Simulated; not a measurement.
# C4H4+ (doublet): energies up the ladder, part 2 of 2

Aim: energies up the ladder, for C4H4+ (doublet), with the cost of each level. Charge +1. Spin multiplicity 2.

Gaussian bases. Earlier steps stand in the parts before.

### 10 Single point, LDA/def2-TZVPP

input.yaml reads:

```yaml
crystal:
  periodic: [false, false, false]
  atoms:
    - { symbol: C, position_ang: [0.78297318, 0.33535035, 1.64184407] }
    - { symbol: C, position_ang: [0.08606125, 0.16316231, 0.64874141] }
    - { symbol: C, position_ang: [-0.70877679, -0.0247756, -0.45266939] }
    - { symbol: C, position_ang: [-0.16816277, -0.42670248, -1.66117195] }
    - { symbol: H, position_ang: [1.39355309, 0.48593589, 2.51091517] }
    - { symbol: H, position_ang: [-1.77751519, 0.14992032, -0.35422762] }
    - { symbol: H, position_ang: [0.89677085, -0.60245311, -1.76547997] }
    - { symbol: H, position_ang: [-0.80590363, -0.57237769, -2.52599173] }
magnetization:
  spin_polarized: true
  initial_magnetization: 1
total_charge: 1
basis:
  gaussian: { orbitals: def2-TZVPP }
hamiltonian:
  xc: lda
```

Started as:

```console
$ dft run input.yaml --threads 4 --pin off --max-ram 10240MiB --backend cpu --events-out ev --progress --plain --runs-dir out
```

What it wrote:

```text
Warning: RAYON_NUM_THREADS=4 ignored (pool sized by the plan → 4); use --threads N
Engine: dft, x86_64-unknown-linux-gnu
Functional definition: SPW92
  exchange = slater_x
  correlation = pw_c
956 factors; their error is unknown
mean field evaluation 1: about -4149.5282 eV, gradient 5.2e1 eV
mean field evaluation 2: about -4129.0861 eV, gradient 7.7e1 eV
mean field evaluation 4: about -4162.4968 eV, gradient 9.1e0 eV
mean field evaluation 8: about -4163.0154 eV, gradient 2.9e-1 eV
mean field evaluation 16: about -4162.9877 eV, gradient 1.9e-4 eV
mean field evaluation 32: about -4162.9462 eV, gradient 2.7e0 eV
mean field -4162.98767753 eV, -152.9869753750 hartree, gradient 6.9e-5 eV, S^2 0.753548; 3 other end points of the search recorded, 0 dependent functions left out
reference -4162.98771128 eV, -152.9869766152 hartree; 14, 13 occupied and 166, 167 virtual orbitals, 956 factors
Total energy: -4162.98771128 eV, -152.9869766152 hartree
```

It took 1.6 s on 4 threads of Intel Xeon Platinum 8259CL at 2.50GHz (Skylake/Cascade Lake), shared host; peak memory 0.21 GiB.

### 11 Single point, PBE0-D4/def2-SVP

input.yaml, as its differences from that of step 10:

```diff
@@ -16,4 +16,5 @@
 basis:
-  gaussian: { orbitals: def2-TZVPP }
+  gaussian: { orbitals: def2-SVP }
 hamiltonian:
-  xc: lda
+  xc: pbe0
+  dispersion: d4
```

Started as:

```console
$ dft run input.yaml --threads 4 --pin off --max-ram 10240MiB --backend cpu --events-out ev --progress --plain --runs-dir out
```

What it wrote:

```text
Warning: RAYON_NUM_THREADS=4 ignored (pool sized by the plan → 4); use --threads N
[... 2 set-up lines as earlier in the session ...]
  parameter a = 0.25
[... 2 set-up lines as earlier in the session ...]
  exchange = (1 - a)*pbe_x(kappa = kappa, mu = beta*pi^2/3) + a*exact_x
[... 1 set-up line as earlier in the session ...]
864 factors; their error is unknown
mean field evaluation 1: about -4187.0663 eV, gradient 3.2e1 eV
mean field evaluation 2: about -4185.6790 eV, gradient 3.6e1 eV
mean field evaluation 4: about -4192.8929 eV, gradient 1.3e0 eV
mean field evaluation 8: about -4192.9072 eV, gradient 1.2e-1 eV
mean field evaluation 16: about -4192.9041 eV, gradient 6.6e-4 eV
mean field -4192.90406288 eV, -154.0863822583 hartree, gradient 1.3e-5 eV, S^2 0.773978; 2 other end points of the search recorded, 0 dependent functions left out
reference -4192.90408223 eV, -154.0863829696 hartree; 14, 13 occupied and 62, 63 virtual orbitals, 864 factors
Total energy: -4192.98823819 eV, -154.0894756438 hartree
```

Wall time 1 s (4 threads of Intel Xeon Platinum 8259CL at 2.50GHz (Skylake/Cascade Lake), shared host); peak memory 0.17 GiB.

### 12 Single point, PBE-D4/def2-SVP

input.yaml, as its differences from that of step 11:

```diff
@@ -18,3 +18,3 @@
 hamiltonian:
-  xc: pbe0
+  xc: pbe
   dispersion: d4
```

Started as:

```console
$ dft run input.yaml --threads 4 --pin off --max-ram 10240MiB --backend cpu --events-out ev --progress --plain --runs-dir out
```

What it wrote, cut to the lines that bear on the results:

```text
Warning: RAYON_NUM_THREADS=4 ignored (pool sized by the plan → 4); use --threads N
[... 6 set-up lines as earlier in the session ...]
864 factors; their error is unknown
mean field evaluation 1: about -4183.1387 eV, gradient 4.0e1 eV
mean field evaluation 2: about -4171.0981 eV, gradient 6.1e1 eV
mean field evaluation 4: about -4192.4161 eV, gradient 5.1e0 eV
mean field evaluation 8: about -4192.5922 eV, gradient 1.5e-1 eV
mean field evaluation 16: about -4192.5581 eV, gradient 5.0e-4 eV
mean field -4192.55808523 eV, -154.0736678143 hartree, gradient 4.1e-5 eV, S^2 0.757577; 1 other end points of the search recorded, 0 dependent functions left out
reference -4192.55811296 eV, -154.0736688334 hartree; 14, 13 occupied and 62, 63 virtual orbitals, 864 factors
Total energy: -4192.65920419 eV, -154.0773838675 hartree
```

Run time: 1 s. Hardware: 4 threads of Intel Xeon Platinum 8259CL at 2.50GHz (Skylake/Cascade Lake), shared host; peak memory 0.16 GiB.

### 13 Single point, CCSD(T)/def2-TZVPP

input.yaml, as its differences from that of step 12:

```diff
@@ -16,5 +16,6 @@
 basis:
-  gaussian: { orbitals: def2-SVP }
-hamiltonian:
-  xc: pbe
-  dispersion: d4
+  gaussian: { orbitals: def2-TZVPP }
+correlation:
+  method: ccsd_t
+scf:
+  omitted_lower_state_checks: [cluster_reference]
```

Started as:

```console
$ dft run input.yaml --threads 4 --pin off --max-ram 10240MiB --backend cpu --events-out ev --progress --plain --runs-dir out
```

What it wrote, cut to the lines that bear on the results:

```text
Warning: RAYON_NUM_THREADS=4 ignored (pool sized by the plan → 4); use --threads N
[...]
Functional definition: HF
[...]
1076 factors; integrals over basis functions are off by at most 9.6e-4 eV
[...]
mean field -4176.24046958 eV, -153.4740064997 hartree, gradient 2.7e-6 eV, S^2 0.930477; 10 other end points of the search recorded, 0 dependent functions left out
4 core orbitals not correlated: weight in the atoms' cores, before any rotation towards them, 1.000 or more for the frozen orbitals, at most 0.000 for the correlated occupied ones
reference -4176.24046958 eV, -153.4740064997 hartree; 10, 9 occupied and 166, 167 virtual orbitals, 1076 factors
second order -15.05490545 eV of doubles, -0.00000000 eV of singles
cycle   1  -15.51271056 eV  change   -4.6e-1 eV  update   1.1e-1
[...]
cycle  12  -16.16625948 eV  change    3.2e-6 eV  update   1.7e-5
perturbative correction -0.79677782 eV, -0.0292810447 hartree
Total energy: -4193.20350688 eV, -154.0973866225 hartree
Checks for a lower state left out: cluster_reference
```

Wall time 53 s (4 threads of Intel Xeon Platinum 8259CL at 2.50GHz (Skylake/Cascade Lake), shared host); peak memory 4.5 GiB.

### 14 Single point, MP2/def2-QZVPP

input.yaml, as its differences from that of step 13:

```diff
@@ -16,5 +16,5 @@
 basis:
-  gaussian: { orbitals: def2-TZVPP }
+  gaussian: { orbitals: def2-QZVPP.json }
 correlation:
-  method: ccsd_t
+  method: mp2
 scf:
```

Started as:

```console
$ dft run input.yaml --threads 4 --pin off --max-ram 10240MiB --backend cpu --events-out ev --progress --plain --runs-dir out
```

What it wrote, cut to the lines that bear on the results:

```text
Warning: RAYON_NUM_THREADS=4 ignored (pool sized by the plan → 4); use --threads N
[...]
[... 1 set-up line as earlier in the session ...]
[...]
2084 factors; integrals over basis functions are off by at most 9.3e-4 eV
[...]
mean field -4176.41653832 eV, -153.4804769066 hartree, gradient 2.7e-6 eV, S^2 0.931344; 8 other end points of the search recorded, 0 dependent functions left out
4 core orbitals not correlated: weight in the atoms' cores, before any rotation towards them, 1.000 or more for the frozen orbitals, at most 0.000 for the correlated occupied ones
reference -4176.41653832 eV, -153.4804769066 hartree; 10, 9 occupied and 334, 335 virtual orbitals, 2084 factors
second order -16.05597155 eV of doubles, -0.00000000 eV of singles
Total energy: -4192.47250987 eV, -154.0705229779 hartree
Checks for a lower state left out: cluster_reference
```

It took 46 s on 4 threads of Intel Xeon Platinum 8259CL at 2.50GHz (Skylake/Cascade Lake), shared host; peak memory 1.4 GiB.

### 15 Extrapolation to the basis-set limit

CCSD(T)/CBS estimate, frozen core: MP2 correlation extrapolated, CCSD(T) less MP2 from the smaller set, from def2-TZVPP and def2-QZVPP: mean field -4176.4408 eV, total -4195.1464 eV. The exponents are 7.88 (mean field) and 2.97 (correlation).

### 16 The levels compared

```csv
level,C1–C2 (Å),C2–C3 (Å),C3–C4 (Å),rotational constants (MHz),highest frequency (cm⁻¹),CPU time
PBE0-D4/def2-TZVPP,1.2254,1.3712,1.3836,"46015, 4893.5, 4423.1",3395,89 s
```

Constants are for the commonest isotopes at the equilibrium geometry; times are CPU times of the relaxations.

### 17 Total energies

```csv
level,energy (eV),CPU time
PBE-D4/def2-TZVPP,-4197.3370,8.1 s
r2SCAN-D4/def2-TZVPP,-4200.3316,12 s
B3LYP-D4/def2-TZVPP,-4203.3019,9.2 s
wB97M-V/def2-TZVPP,-4200.9234,25 s
B2PLYP/def2-TZVPP,-4199.0467,15 s
LDA/def2-TZVPP,-4162.9877,4.9 s
PBE0-D4/def2-SVP,-4192.9882,3.3 s
PBE-D4/def2-SVP,-4192.6592,3.4 s
CCSD(T)/def2-TZVPP,-4193.2035,3.4 min
MP2/def2-QZVPP,-4192.4725,2.9 min
CCSD(T)/CBS,-4195.1464,-
```

### 18 Summary of results

The summary covers parts 1 to 2.

| quantity | value |
| --- | --- |
| C1–C2 at PBE0-D4/def2-TZVPP | 1.225 Å |
| C2–C3 at PBE0-D4/def2-TZVPP | 1.371 Å |
| C3–C4 at PBE0-D4/def2-TZVPP | 1.384 Å |
| frequencies at PBE0-D4/def2-TZVPP | 210 to 3395 cm⁻¹ |
| energy at CCSD(T)/CBS | -4195.146 eV |

In words: No mode is imaginary, so the geometry is a minimum. These totals serve in differences with atoms or fragments at the same level; alone they don't rank the methods. <S²> exceeds the pure value by up to 0.18: some mean fields break spin symmetry, which blurs their results.
